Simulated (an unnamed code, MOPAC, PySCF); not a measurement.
Noncovalent pair: H2O (SMILES O) (first 3 atoms) with CH4O (SMILES CO); geometry from B3LYP-D3(BJ)/def2-TZVP, rigid monomers moved along the line of their centres of mass till O1···H9 is 2.20 Å.
(charge 0, multiplicity 1):
| atom | x (Å) | y (Å) | z (Å) |
|---|---|---|---|
| O | 0.1449 | -0.0084 | -0.1527 |
| H | -0.3232 | -0.7063 | -0.6240 |
| H | -0.1457 | 0.8188 | -0.5522 |
| C | 0.6466 | -0.2644 | 3.7264 |
| O | -0.5196 | -0.0763 | 2.9482 |
| H | 1.1486 | -1.2138 | 3.5024 |
| H | 0.3429 | -0.2801 | 4.7735 |
| H | 1.3721 | 0.5478 | 3.5935 |
| H | -0.2664 | -0.0618 | 2.0126 |

Monomers are frozen at their geometry in the pair; levels with a basis set take the counterpoise correction. Rows marked so take none.

Correlated levels freeze the cores. CBS: X⁻³ extrapolation of the correlation energy, Hartree–Fock from the larger set. Rows in 3-21G, 6-311+G**, 6-31G*, STO-3G carry no dispersion term and start afresh at each structure (6-31G* with six Cartesian d functions). MP2/6-31G* freezes PySCF's default core. The state reached by PM3, PM6 isn't checked.

The values were computed with the unnamed code (Gaussian basis) for Hartree–Fock, density functionals and correlated methods; MOPAC for PM3, PM6 (differences of heats of formation); PySCF for 3-21G rows, 6-311+G** rows, 6-31G* rows, STO-3G rows, the dispersion terms. Values without a source in brackets are computed.

Other levels give for the interaction energy: PBE/def2-TZVPPD -18.4; B3LYP/def2-TZVPPD -16.7; B3LYP-D3(BJ)/def2-TZVPPD -19.4; wB97M-V/def2-TZVPPD -19.1; MP2/CBS(aug-cc-pVDZ, aug-cc-pVTZ) + ΔCCSD(T)/aug-cc-pVDZ -18.8 kJ/mol.

Task: What do these common cheap choices give for the same quantity: PM3, PM6, HF/STO-3G (no counterpoise), HF/3-21G (no counterpoise), B3LYP/6-31G* (no counterpoise), B3LYP/6-311+G** (no counterpoise), MP2/6-31G*, MP2/6-31G* (no counterpoise)?

Result: PM3 -6.5; PM6 -12.4; HF/STO-3G (no counterpoise) -16.5; HF/3-21G (no counterpoise) -38.1; B3LYP/6-31G* (no counterpoise) -27.3; B3LYP/6-311+G** (no counterpoise) -21.2; MP2/6-31G* -21.2; MP2/6-31G* (no counterpoise) -27.8 kJ/mol. They span -38.1 to -6.5 kJ/mol.

The unnamed code is a first-principles code.
